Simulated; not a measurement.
Input file:

```yaml
crystal:
  periodic: [false, false, false]
  atoms:
    - {symbol: Cu, position_ang: [-0.000424, 0.017775, 0.385243]}
    - {symbol: O, position_ang: [-0.001257, -0.118556, -1.407139]}
    - {symbol: H, position_ang: [0.046707, 0.761258, -1.951798]}
basis:
  gaussian: {orbitals: 6-31G}
magnetization: {spin_polarized: false, initial_magnetization: 2}
hamiltonian: {xc: hf}
accuracy: high
output: {orbitals: {seedname: orbitals}}
```

```sh
$ dft run in.yaml --threads 1 --pin off --events-out ev --progress --plain --max-ram 2393MiB
```

The program prints:

```
706 factors; integrals over basis functions are off by at most 4.4e-9 eV
mean field evaluation 1: about -46635.0908 eV, gradient 4.9e1 eV
mean field evaluation 2: about -46635.1281 eV, gradient 4.9e1 eV
mean field evaluation 4: about -46638.4003 eV, gradient 1.0e1 eV
mean field evaluation 8: about -46637.7169 eV, gradient 3.1e1 eV
mean field evaluation 16: about -46641.8439 eV, gradient 5.3e-3 eV
mean field evaluation 32: about -46641.9536 eV, gradient 1.0e0 eV
mean field evaluation 64: about -46638.4207 eV, gradient 2.0e1 eV
mean field evaluation 96: about -46641.8439 eV, gradient 3.6e-2 eV
mean field evaluation 128: about -46641.9376 eV, gradient 3.5e-1 eV
mean field evaluation 160: about -46641.8057 eV, gradient 6.6e-1 eV
mean field evaluation 192: about -46641.4791 eV, gradient 1.3e0 eV
mean field evaluation 224: about -46635.4598 eV, gradient 3.0e1 eV
mean field evaluation 256: about -46637.6166 eV, gradient 1.5e1 eV
mean field evaluation 288: about -46630.8564 eV, gradient 6.9e1 eV
mean field evaluation 320: about -46637.6048 eV, gradient 2.2e0 eV
mean field evaluation 352: about -46638.3684 eV, gradient 5.9e0 eV
mean field evaluation 384: about -46614.6419 eV, gradient 6.7e1 eV
mean field -46642.06429508 eV, -1714.0642477174 hartree, gradient 1.9e-8 eV, S^2 2.000000; 4 other end points of the search recorded, 0 dependent functions left out
reference -46642.06429508 eV, -1714.0642477174 hartree; 20, 18 occupied and 20, 22 virtual orbitals, 706 factors
Total energy: -46642.06429508 eV, -1714.0642477174 hartree
```

Ran on 1 thread of Arm Neoverse V1, shared host: 2.2 s wall, 0.16 GiB peak host memory.
